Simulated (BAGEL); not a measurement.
**C3H8 (propane): levels of theory compared**

Aim: a comparison of 4 runs (HF/STO-3G, HF/6-31G*, HF/jorge-DZP, B3LYP/6-31G*) of C3H8 (propane). 

Program for the calculation: BAGEL 1.2.2.

### 1 Starting point

C3H8: 11 atoms, total charge 0, spin state singlet. As SMILES, `CCC`. The shape is that of a PBE0-D4/def2-TZVP optimisation.

Bond lengths: C1–C2 1.519 Å, C2–C3 1.519 Å, C1–H4 1.094 Å, C1–H5 1.094 Å, C1–H6 1.093 Å, C2–H7 1.095 Å, C2–H8 1.095 Å, C3–H9 1.093 Å, C3–H10 1.094 Å, C3–H11 1.094 Å. Some angles: C1–C2–C3 112.7°, C1–C2–H7 109.5°, C1–C2–H8 109.5°, C3–C2–H7 109.5°, C3–C2–H8 109.5°, C2–C1–H4 111.1°, C2–C1–H5 111.1°, C2–C1–H6 111.7°, C2–C3–H9 111.7°, C2–C3–H10 111.0°.

### 2 The energy at HF/STO-3G (run 1)

The input, job.json:

```json
{ "bagel": [

{
  "title": "molecule",
  "basis": "sto-3g",
  "df_basis": "qzvpp-jkfit",
  "angstrom": true,
  "geometry": [
    { "atom": "C", "xyz": [      -0.832500,       0.724300,      -0.658500 ] },
    { "atom": "C", "xyz": [      -0.124000,       0.185100,       0.572600 ] },
    { "atom": "C", "xyz": [       0.924300,      -0.861400,       0.234500 ] },
    { "atom": "H", "xyz": [      -1.340400,      -0.077400,      -1.202300 ] },
    { "atom": "H", "xyz": [      -0.122300,       1.189000,      -1.348600 ] },
    { "atom": "H", "xyz": [      -1.581700,       1.475200,      -0.396800 ] },
    { "atom": "H", "xyz": [       0.347000,       1.012100,       1.114700 ] },
    { "atom": "H", "xyz": [      -0.861000,      -0.244700,       1.259400 ] },
    { "atom": "H", "xyz": [       1.423000,      -1.237800,       1.130800 ] },
    { "atom": "H", "xyz": [       1.692700,      -0.448800,      -0.425700 ] },
    { "atom": "H", "xyz": [       0.475000,      -1.715700,      -0.280200 ] }
  ]
},

{
  "title": "hf",
  "df": false
},

{
  "title": "print",
  "file": "orbitals.molden",
  "orbitals": true
}

]}
```

The run is started by

```sh
$ BAGEL_NUM_THREADS=1 BAGEL job.json > job.out
```

Log:

```text
* using 1 threads per process

  ===============================================================
  ===============================================================

  *** Geometry ***

  { "atom" : "C", "xyz" : [     -1.573197,      1.368729,     -1.244385 ] },
  { "atom" : "C", "xyz" : [     -0.234326,      0.349788,      1.082057 ] },
  { "atom" : "C", "xyz" : [      1.746674,     -1.627810,      0.443141 ] },
  { "atom" : "H", "xyz" : [     -2.532989,     -0.146265,     -2.272018 ] },
  { "atom" : "H", "xyz" : [     -0.231114,      2.246884,     -2.548485 ] },
  { "atom" : "H", "xyz" : [     -2.988980,      2.787724,     -0.749843 ] },
  { "atom" : "H", "xyz" : [      0.655735,      1.912592,      2.106478 ] },
  { "atom" : "H", "xyz" : [     -1.627054,     -0.462416,      2.379921 ] },
  { "atom" : "H", "xyz" : [      2.689080,     -2.339103,      2.136902 ] },
  { "atom" : "H", "xyz" : [      3.198739,     -0.848109,     -0.804456 ] },
  { "atom" : "H", "xyz" : [      0.897620,     -3.242203,     -0.529501 ] },

  Number of auxiliary basis functions:      369

  Since a DF basis is specified, we compute 2- and 3-index integrals:
    o Being stored without compression. Storage requirement is 0.002 GB

  Number of basis functions:       23
  Number of electrons      :       26

    * METHOD: MOLECULE                             0.09

  *** RHF ***

  === Nuclear Repulsion ===
    82.7890005473

      * DIIS with orbital gradients will be used.

  === RHF iteration (sto-3g) ===
      0       -116.67948306          0.02915782           0.04
      1       -116.87157393          0.00748840           0.04
      2       -116.88485616          0.00136300           0.04
      3       -116.88527090          0.00023757           0.04
      4       -116.88528714          0.00004878           0.04
      5       -116.88528782          0.00000683           0.04
      6       -116.88528783          0.00000119           0.04
      7       -116.88528783          0.00000018           0.03
      8       -116.88528783          0.00000002           0.03
      9       -116.88528783          0.00000001           0.03
    * SCF iteration converged.

    * Permanent dipole moment:
           (    0.001879,    -0.002796,    -0.008587) a.u.

    * METHOD: HF                                   0.40

    * METHOD: PRINT                                0.00

  ===============================================================
```

Wall time 0.64 s (1 thread of Arm Neoverse V2, shared host).

### 3 The energy at HF/6-31G(d) (spherical functions) (run 2)

The input, job.json:

```json
{ "bagel" : [

{
  "title" : "molecule",
  "basis" : "6-31gs.json",
  "df_basis" : "qzvpp-jkfit",
  "angstrom" : false,
  "geometry" : [
    { "atom" : "C", "xyz" : [    -1.57319700,     1.36872863,    -1.24438465 ] },
    { "atom" : "C", "xyz" : [    -0.23432604,     0.34978831,     1.08205718 ] },
    { "atom" : "C", "xyz" : [     1.74667386,    -1.62781008,     0.44314078 ] },
    { "atom" : "H", "xyz" : [    -2.53298890,    -0.14626480,    -2.27201772 ] },
    { "atom" : "H", "xyz" : [    -0.23111351,     2.24688436,    -2.54848465 ] },
    { "atom" : "H", "xyz" : [    -2.98897981,     2.78772398,    -0.74984333 ] },
    { "atom" : "H", "xyz" : [     0.65573497,     1.91259181,     2.10647771 ] },
    { "atom" : "H", "xyz" : [    -1.62705419,    -0.46241598,     2.37992108 ] },
    { "atom" : "H", "xyz" : [     2.68908028,    -2.33910300,     2.13690230 ] },
    { "atom" : "H", "xyz" : [     3.19873941,    -0.84810908,    -0.80445641 ] },
    { "atom" : "H", "xyz" : [     0.89761991,    -3.24220311,    -0.52950126 ] }
  ]
},

{ "title" : "hf", "charge" : 0, "df" : false },

{ "title" : "print", "file" : "orbitals.molden", "orbitals" : true }

]}
```

The basis set 6-31G* is read from a file made from the Basis Set Exchange's data (not shown).

The run is started by

```sh
$ BAGEL_NUM_THREADS=1 BAGEL job.json > job.out
```

Log:

```text
* using 1 threads per process

  ===============================================================
  ===============================================================

  *** Geometry ***

  { "atom" : "C", "xyz" : [     -1.573197,      1.368729,     -1.244385 ] },
  { "atom" : "C", "xyz" : [     -0.234326,      0.349788,      1.082057 ] },
  { "atom" : "C", "xyz" : [      1.746674,     -1.627810,      0.443141 ] },
  { "atom" : "H", "xyz" : [     -2.532989,     -0.146265,     -2.272018 ] },
  { "atom" : "H", "xyz" : [     -0.231114,      2.246884,     -2.548485 ] },
  { "atom" : "H", "xyz" : [     -2.988980,      2.787724,     -0.749843 ] },
  { "atom" : "H", "xyz" : [      0.655735,      1.912592,      2.106478 ] },
  { "atom" : "H", "xyz" : [     -1.627054,     -0.462416,      2.379921 ] },
  { "atom" : "H", "xyz" : [      2.689080,     -2.339103,      2.136902 ] },
  { "atom" : "H", "xyz" : [      3.198739,     -0.848109,     -0.804456 ] },
  { "atom" : "H", "xyz" : [      0.897620,     -3.242203,     -0.529501 ] },

  Number of auxiliary basis functions:      369

  Since a DF basis is specified, we compute 2- and 3-index integrals:
    o Being stored without compression. Storage requirement is 0.010 GB

  Number of basis functions:       58
  Number of electrons      :       26

    * METHOD: MOLECULE                             0.11

  *** RHF ***

  === Nuclear Repulsion ===
    82.7890006061

      * DIIS with orbital gradients will be used.

  === RHF iteration (6-31gs.json) ===
      0       -106.52431946          0.05337577           0.20
      1       -116.55148929          0.07990874           0.20
      2       -117.89979099          0.03532207           0.19
      3       -118.24580569          0.00685853           0.19
      4       -118.26194741          0.00119510           0.19
      5       -118.26258462          0.00021930           0.19
      6       -118.26260975          0.00003904           0.19
      7       -118.26261067          0.00000880           0.18
      8       -118.26261071          0.00000328           0.18
      9       -118.26261071          0.00000070           0.17
     10       -118.26261071          0.00000021           0.17
     11       -118.26261071          0.00000007           0.16
     12       -118.26261071          0.00000002           0.16
     13       -118.26261071          0.00000000           0.15
    * SCF iteration converged.

    * Permanent dipole moment:
           (    0.005224,    -0.007755,    -0.023931) a.u.

    * METHOD: HF                                   2.66

    * METHOD: PRINT                                0.01

  ===============================================================
```

Wall time 2.9 s (1 thread of Arm Neoverse V2, shared host).

Run 3 isn't shown in full; the table further down has it.

### 4 A single-point energy at B3LYP/6-31G(d) (density fitting with qzvpp-jkfit, spherical functions) (run 4)

The input, calc.json:

```json
{ "bagel" : [

{
  "title" : "molecule",
  "basis" : "6-31gs.json",
  "df_basis" : "qzvpp-jkfit",
  "angstrom" : true,
  "geometry" : [
    { "atom" : "C", "xyz" : [      -0.832500,       0.724300,      -0.658500 ] },
    { "atom" : "C", "xyz" : [      -0.124000,       0.185100,       0.572600 ] },
    { "atom" : "C", "xyz" : [       0.924300,      -0.861400,       0.234500 ] },
    { "atom" : "H", "xyz" : [      -1.340400,      -0.077400,      -1.202300 ] },
    { "atom" : "H", "xyz" : [      -0.122300,       1.189000,      -1.348600 ] },
    { "atom" : "H", "xyz" : [      -1.581700,       1.475200,      -0.396800 ] },
    { "atom" : "H", "xyz" : [       0.347000,       1.012100,       1.114700 ] },
    { "atom" : "H", "xyz" : [      -0.861000,      -0.244700,       1.259400 ] },
    { "atom" : "H", "xyz" : [       1.423000,      -1.237800,       1.130800 ] },
    { "atom" : "H", "xyz" : [       1.692700,      -0.448800,      -0.425700 ] },
    { "atom" : "H", "xyz" : [       0.475000,      -1.715700,      -0.280200 ] }
  ]
},

{
  "title" : "ks",
  "xc_func" : "b3lyp"
},

{
  "title" : "print",
  "file" : "orbitals.molden",
  "orbitals" : true
}

]}
```

The basis set 6-31G* is read from a file made from the Basis Set Exchange's data (not shown).

The run is started by

```sh
$ BAGEL_NUM_THREADS=1 BAGEL calc.json > calc.out
```

Log:

```text
* using 1 threads per process

  ===============================================================
  ===============================================================

  *** Geometry ***

  { "atom" : "C", "xyz" : [     -1.573197,      1.368729,     -1.244385 ] },
  { "atom" : "C", "xyz" : [     -0.234326,      0.349788,      1.082057 ] },
  { "atom" : "C", "xyz" : [      1.746674,     -1.627810,      0.443141 ] },
  { "atom" : "H", "xyz" : [     -2.532989,     -0.146265,     -2.272018 ] },
  { "atom" : "H", "xyz" : [     -0.231114,      2.246884,     -2.548485 ] },
  { "atom" : "H", "xyz" : [     -2.988980,      2.787724,     -0.749843 ] },
  { "atom" : "H", "xyz" : [      0.655735,      1.912592,      2.106478 ] },
  { "atom" : "H", "xyz" : [     -1.627054,     -0.462416,      2.379921 ] },
  { "atom" : "H", "xyz" : [      2.689080,     -2.339103,      2.136902 ] },
  { "atom" : "H", "xyz" : [      3.198739,     -0.848109,     -0.804456 ] },
  { "atom" : "H", "xyz" : [      0.897620,     -3.242203,     -0.529501 ] },

  Number of auxiliary basis functions:      369

  Since a DF basis is specified, we compute 2- and 3-index integrals:
    o Being stored without compression. Storage requirement is 0.010 GB

  Number of basis functions:       58
  Number of electrons      :       26

    * METHOD: MOLECULE                             0.11

  *** Kohn-Sham DFT ***

    * Removing 20306 points whose weight is below 1.00e-10
    * Grid points: 143660

  === Nuclear Repulsion ===
    82.7890005473

       - DIIS with orbital gradients will be used.

  === KS iteration (b3lyp / 6-31gs.json) ===
      0        -95.90848813          0.19104466           0.25
      1       -103.85437967          0.12506068           0.25
      2       -101.79575360          0.23960844           0.26
      3       -116.00162491          0.10824854           0.25
      4       -117.83288225          0.07680419           0.25
      5       -118.46659285          0.05337472           0.25
      6       -119.11163361          0.01054772           0.25
      7       -119.13873691          0.00351167           0.25
      8       -119.14196178          0.00006580           0.25
      9       -119.14196299          0.00001050           0.25
     10       -119.14196301          0.00000265           0.25
     11       -119.14196301          0.00000078           0.25
     12       -119.14196301          0.00000023           0.25
     13       -119.14196301          0.00000002           0.25
     14       -119.14196301          0.00000001           0.26
    * SCF iteration converged.

    * Permanent dipole moment:
           (    0.004563,    -0.006777,    -0.020945) a.u.

    * METHOD: KS                                   4.37

    * METHOD: PRINT                                0.01

  ===============================================================
```

It took 4.8 s on 1 thread of Arm Neoverse V2, shared host; peak memory 0.38 GiB.

### 5 Overview of the runs

| run | level | integral approximation | task | gradient kind | energy (Eh) | dipole moment (D) | HOMO energy (eV) | LUMO energy (eV) | wall time |
| --- | --- | --- | --- | --- | --- | --- | --- | --- | --- |
| 1 | HF/STO-3G | none | energy | – | -116.885288 | 0.02 | -11.80 | 16.78 | 0.64 s |
| 2 | HF/6-31G* (spherical functions) | none | energy | – | -118.262611 | 0.07 | -12.67 | 6.34 | 2.9 s |
| 3 | HF/jorge-DZP (DC, density fitting with svp-jkfit) | svp-jkfit | gradient | analytic | -118.327696 | 0.07 | – | – | 35 s |
| 4 | B3LYP/6-31G* (density fitting with qzvpp-jkfit, spherical functions) | qzvpp-jkfit | energy | – | -119.141963 | 0.06 | -8.81 | 2.63 | 4.8 s |

### 6 Results

```
            quantity          value
 run 4: total energy  -119.14196 Eh
run 4: dipole moment         0.06 D
  run 4: HOMO energy       -8.81 eV
  run 4: LUMO energy        2.63 eV
run 4: HOMO–LUMO gap       11.44 eV
```

**Reading.** The dipole moment runs from 0.02 D (HF/STO-3G) to 0.07 D (HF/jorge-DZP). Among the like runs compared (one geometry, species and surroundings), the HOMO–LUMO gap runs from 11.44 eV (B3LYP/6-31G*) to 28.58 eV (HF/STO-3G). The two ends differ in method and basis. In run 1 the basis is minimal, so dipoles, gaps and forces are rough. All runs together took 43 s, the longest 35 s.
